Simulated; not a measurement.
Coupled-cluster diagnostics for C₆ (the lowest singlet isomer of a short search).

Geometry of the singlet (PBE0-D4/def2-SVP):

```
atom    x (Å)    y (Å)    z (Å)
  C1  -0.3115  -0.7122   1.2539
  C2   0.6974   0.0425   0.8402
  C3   0.2307   0.5275  -0.9288
  C4  -0.9416  -0.0573  -1.1343
  C5   1.2530   0.7694  -0.1196
  C6  -0.9282  -0.5700   0.0886
```

Correlated methods freeze 6 core orbitals. The structure comes from a short search, and lower isomers may exist.

Question: Estimate the CCSD(T) correlation energy, the shares of MP2 and (T), T1 and the reference's ⟨S²⟩ for: charge 0, singlet, own geometry in def2-TZVPP; and the rough time on 2 threads of Arm Neoverse V1 on a shared host.

Answer: 
```tsv
state	basis	correlation (eV)	MP2 share (%)	(T) share (%)	T1	⟨S²⟩ (pure)	wall time	remarks
charge 0, singlet, own geometry	def2-TZVPP	-25.719	93.5	7.2	0.034	0.00 (0.00)	62 s	large T1
```
Customary marks for T1 are 0.02 (closed shells), 0.045 (open shells) and about 0.05 (3d metals). T1 exceeds 0.02 in 1 of 1 rows and 0.045 in 0; the higher it lies, the less the single-reference result can be trusted.
